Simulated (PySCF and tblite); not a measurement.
Values are calculated unless marked as measured or tabulated.
System: C3H7N, numbered as in [CH3:1][C@@H:2]1[CH2:3][NH:4]1.

Two runs for the pyramidal inversion at N4 on the same PBE0-D3(BJ)/def2-SVP geometries. The first, PBE0/pcSseg-2 + D3(BJ), gave a barrier of 16.2 kcal/mol. The second was started with:

```json
{"job": {"kind": "nmr", "xc": "PBE0", "basis": "pcSseg-2", "scf": {"conv": 0.001, "max_cycle": 60}, "pop": false}, "charge": 0, "multiplicity": 1}
```

```
final grid: 82224 points
cycle   1  E = -173.0700040684  dE =  4.025e-01  |g| = 3.331e-01  |ddm| = 2.080e+00
cycle   2  E = -173.0663146489  dE =  3.689e-03  |g| = 3.704e-01  |ddm| = 6.397e-01
cycle   3  E = -173.0983738044  dE = -3.206e-02  |g| = 5.752e-02  |ddm| = 3.276e-01
cycle   4  E = -173.0988857852  dE = -5.120e-04  |g| = 2.436e-02  |ddm| = 4.363e-02
converged SCF energy = -173.0988857852

GIAO shielding tensors (ppm)
atom      isotropic    diamagn.    paramagn.     s11        s22        s33       span
  0 C      159.198     241.928     -82.730    133.679    157.556    186.360     52.681
  1 C      156.627     247.322     -90.695    115.595    153.262    201.023     85.428
  2 C      155.910     249.244     -93.334    124.721    145.523    197.487     72.766
  3 N      236.096     313.542     -77.446    152.675    256.409    299.203    146.528
  4 H       29.345      29.178       0.167     25.190     26.659     36.185     10.995
```

**Question.** What is wrong with the second run, and what did it give?

**Answer.** Its fault: SCF threshold far too loose. It ran through; the barrier from its energies is 16.2 kcal/mol, off by 0.0.

Timing: of two timed runs behind this (inputs of 11 atoms), the shorter took 2.1 min of wall time and the longer 2.8 min, on one thread of Arm Neoverse V1. The hosts were shared with other jobs.
